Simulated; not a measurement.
The molecule ClO, multiplicity 2 (the spin of the measured ground state).

Seven points along R, fitted to fifth degree in 1/R; most abundant isotopes. Runs in def2 and cc sets follow the lowest solution found near the PBE0 minimum.

Correlated levels freeze the cores.

Codes used: unnamed code (Gaussian basis) for Hartree–Fock, density functionals and correlated methods.

Energies at B2PLYP/def2-TZVPP:

```
R (Å)       E (hartree)
--------  -------------
1.452291  -535.16339593
1.491331  -535.16943926
1.527248  -535.17251457
1.567850  -535.17370176
1.608452  -535.17296393
1.655300  -535.17027004
1.709956  -535.16527021
```

Question: With a reduced mass of 10.9749 u, find the minimum, the force constant and the constants.

Answer: A fifth-degree polynomial in 1/R puts the minimum at r_e = 1.5710 Å with force constant 497 N/m. Then ω_e = (1/2πc)√(k/μ) = 877 cm⁻¹ and B_e = h/(8π²cμr_e²) = 0.6224 cm⁻¹; the cubic and quartic terms give α_e = 0.0058 and ω_e x_e = 5.4 cm⁻¹.

The program is an electronic-structure code.
